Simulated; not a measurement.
Reaction (formal exchange of groups at a C–C bond): `CCC(O)(O)F` + `CCCO` → `CCCCCO` + `OC(O)F`

Isolated molecules relaxed with PBE0-D4/def2-TZVP; ΔE leaves out vibrations. CCSD(T)/CBS adds triple-zeta CCSD(T) − MP2 to the extrapolated MP2 energy (def2 sets, frozen cores). Functionals use def2-TZVPP. B3LYP here is the variant with VWN-RPA as its local correlation; programs differ in this. One conformer a species, not always the lowest.

```csv
level,ΔE (kJ/mol),difference from CCSD(T)/CBS
r2SCAN-D4,30.7,3.3
B3LYP-D4,25.4,-2.0
ωB97X-V,28.9,1.5
B2PLYP,26.7,-0.7
r2SCAN,31.3,3.9
B3LYP,26.7,-0.7
HF/def2-TZVPP,28.2,0.8
MP2/def2-TZVPP,24.9,-2.5
SCS-MP2/def2-TZVPP,24.6,-2.8
CCSD(T)/def2-TZVPP,26.2,-1.2
CCSD(T)/CBS,27.4,0
```

Largest T1 diagnostic among the species: 0.011.

CCSD(T)/CBS has its own doubt, a few kJ/mol and more with outer-core shells, so smaller differences from it don't rank the levels.

Wall-clock times of runs on species here: PBE0-D4/def2-TZVP vibrational analysis (2 runs), 60 s to 2.4 min each. They ran on 2 threads of Arm Neoverse V1 (where recorded). Some shared hosts; development build.
